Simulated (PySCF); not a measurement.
CH$_{4}$O, triplet, at the geometry of the source list (a higher spin typed on purpose: for a closed-shell molecule this is an excited state); CCSD(T)/cc-pVDZ (PySCF).

Here is a job for PySCF.
```python
from pyscf import gto, scf, cc

mol = gto.Mole()
mol.atom = '''
    C    -0.362900    0.007400    0.017200
    O     0.906800   -0.437700   -0.394800
    H    -0.496800   -0.095100    1.099400
    H    -1.089800   -0.623700   -0.490200
    H    -0.538300    1.050700   -0.266200
    H     1.581000    0.098500    0.034600
'''
mol.basis = 'cc-pvdz'
mol.charge = 0
mol.spin = 2
mol.verbose = 4
mol.build()

mf = scf.UHF(mol)
mf.kernel()

mycc = cc.CCSD(mf)
mycc.iterative_damping = 0.8
mycc.kernel()
et = mycc.ccsd_t()
print('E(CCSD(T)) = %.10f' % (mycc.e_tot + et))
```

What the program printed (banner, timings and long lists left out):

```
PySCF version 2.14.0

[INPUT] verbose = 4
[INPUT] num. atoms = 6
[INPUT] num. electrons = 18
[INPUT] charge = 0
[INPUT] spin (= nelec alpha-beta = 2S) = 2
[INPUT] symmetry False subgroup None
[INPUT] Mole.unit = angstrom
[INPUT] Symbol           X                Y                Z      unit          X                Y                Z       unit  Magmom
[INPUT]  1 C     -0.362900000000   0.007400000000   0.017200000000 AA   -0.685781610605   0.013983973322   0.032503289343 Bohr   0.0
[INPUT]  2 O      0.906800000000  -0.437700000000  -0.394800000000 AA    1.713603649756  -0.827133124722  -0.746063873978 Bohr   0.0
[INPUT]  3 H     -0.496800000000  -0.095100000000   1.099400000000 AA   -0.938815938684  -0.179712954446   2.077564901347 Bohr   0.0
[INPUT]  4 H     -1.089800000000  -0.623700000000  -0.490200000000 AA   -2.059423530551  -1.178622183891  -0.926343746262 Bohr   0.0
[INPUT]  5 H     -0.538300000000   1.050700000000  -0.266200000000 AA   -1.017239572853   1.985535239081  -0.503045094359 Bohr   0.0
[INPUT]  6 H      1.581000000000   0.098500000000   0.034600000000 AA    2.987657002937   0.186138023270   0.065384523910 Bohr   0.0

nuclear repulsion = 40.5111353451737
number of shells = 22
number of NR pGTOs = 80
number of NR cGTOs = 48
basis = cc-pvdz
ecp = {}

******** <class 'pyscf.scf.uhf.UHF'> ********
method = UHF
initial guess = minao
damping factor = 0
level_shift factor = 0
DIIS = <class 'pyscf.scf.diis.CDIIS'>
diis_start_cycle = 1
diis_space = 8
diis_damp = 0
SCF conv_tol = 1e-09
SCF conv_tol_grad = None
SCF max_cycles = 50
direct_scf = True
direct_scf_tol = 1e-13
number electrons alpha = 10  beta = 8
Set gradient conv threshold to 3.16228e-05
init E= -115.094907126546

cycle= 1 E= -114.671708663653  delta_E= 0.423  |g|= 0.331  |ddm|= 3.35

cycle= 2 E= -114.739391526196  delta_E= -0.0677  |g|= 0.26  |ddm|= 0.53
cycle= 3 E= -114.772911643464  delta_E= -0.0335  |g|= 0.0841  |ddm|= 0.417
cycle= 4 E= -114.791719053587  delta_E= -0.0188  |g|= 0.0573  |ddm|= 0.45
cycle= 5 E= -114.802041871784  delta_E= -0.0103  |g|= 0.028  |ddm|= 0.545
cycle= 6 E= -114.804929233679  delta_E= -0.00289  |g|= 0.0106  |ddm|= 0.392
cycle= 7 E= -114.805337722256  delta_E= -0.000408  |g|= 0.00431  |ddm|= 0.182
cycle= 8 E= -114.805419092229  delta_E= -8.14e-05  |g|= 0.00167  |ddm|= 0.107
cycle= 9 E= -114.805424379784  delta_E= -5.29e-06  |g|= 0.000536  |ddm|= 0.0153
cycle= 10 E= -114.80542503445  delta_E= -6.55e-07  |g|= 0.000246  |ddm|= 0.013
cycle= 11 E= -114.80542514695  delta_E= -1.12e-07  |g|= 5.93e-05  |ddm|= 0.00351
cycle= 12 E= -114.805425154315  delta_E= -7.36e-09  |g|= 2.71e-05  |ddm|= 0.000512
cycle= 13 E= -114.805425156246  delta_E= -1.93e-09  |g|= 9.06e-06  |ddm|= 0.000274
cycle= 14 E= -114.805425156453  delta_E= -2.06e-10  |g|= 3.24e-06  |ddm|= 0.000103
Extra cycle  E= -114.805425156465  delta_E= -1.22e-11  |g|= 1.98e-06  |ddm|= 5.8e-06
converged SCF energy = -114.805425156465  <S^2> = 2.0088882  2S+1 = 3.0059196

******** <class 'pyscf.cc.uccsd.UCCSD'> ********
CC2 = 0
CCSD nocc = (np.int64(10), np.int64(8)), nmo = (48, 48)
max_cycle = 50
direct = 0
conv_tol = 1e-07
conv_tol_normt = 1e-06
diis_space = 6
diis_start_cycle = 0
diis_start_energy_diff = 1e+09
Init t2, MP2 energy = -0.3066006630162
Init E_corr(UCCSD) = -0.30660066301971
cycle = 1  E_corr(UCCSD) = -0.323515602310069  dE = -0.0169149393  norm(t1,t2) = 0.0742559
cycle = 2  E_corr(UCCSD) = -0.332155725918266  dE = -0.00864012361  norm(t1,t2) = 0.0367856
cycle = 3  E_corr(UCCSD) = -0.341966284764288  dE = -0.00981055885  norm(t1,t2) = 0.0264602
cycle = 4  E_corr(UCCSD) = -0.341095898438929  dE = 0.000870386325  norm(t1,t2) = 0.012979
cycle = 5  E_corr(UCCSD) = -0.341403602003902  dE = -0.000307703565  norm(t1,t2) = 0.00443158
cycle = 6  E_corr(UCCSD) = -0.341483579443364  dE = -7.99774395e-05  norm(t1,t2) = 0.00163383
cycle = 7  E_corr(UCCSD) = -0.341488465447215  dE = -4.88600385e-06  norm(t1,t2) = 0.00088996
cycle = 8  E_corr(UCCSD) = -0.341457605934582  dE = 3.08595126e-05  norm(t1,t2) = 0.000472355
cycle = 9  E_corr(UCCSD) = -0.341457939215023  dE = -3.33280442e-07  norm(t1,t2) = 0.000257174
cycle = 10  E_corr(UCCSD) = -0.341472373764778  dE = -1.44345498e-05  norm(t1,t2) = 0.000129726
cycle = 11  E_corr(UCCSD) = -0.341474909129966  dE = -2.53536519e-06  norm(t1,t2) = 4.85334e-05
cycle = 12  E_corr(UCCSD) = -0.341474608906358  dE = 3.00223609e-07  norm(t1,t2) = 2.17373e-05
cycle = 13  E_corr(UCCSD) = -0.341473879755656  dE = 7.29150702e-07  norm(t1,t2) = 1.14938e-05
cycle = 14  E_corr(UCCSD) = -0.341474045088122  dE = -1.65332466e-07  norm(t1,t2) = 5.09626e-06
cycle = 15  E_corr(UCCSD) = -0.341474367488771  dE = -3.22400649e-07  norm(t1,t2) = 2.12662e-06
cycle = 16  E_corr(UCCSD) = -0.341474422319667  dE = -5.48308961e-08  norm(t1,t2) = 1.11507e-06
cycle = 17  E_corr(UCCSD) = -0.341474359810337  dE = 6.25093303e-08  norm(t1,t2) = 4.22838e-07
UCCSD converged
E(UCCSD) = -115.1468995162751  E_corr = -0.3414743598103369
UCCSD(T) correction = -0.00835133504884047
E(CCSD(T)) = -115.1552508513
```
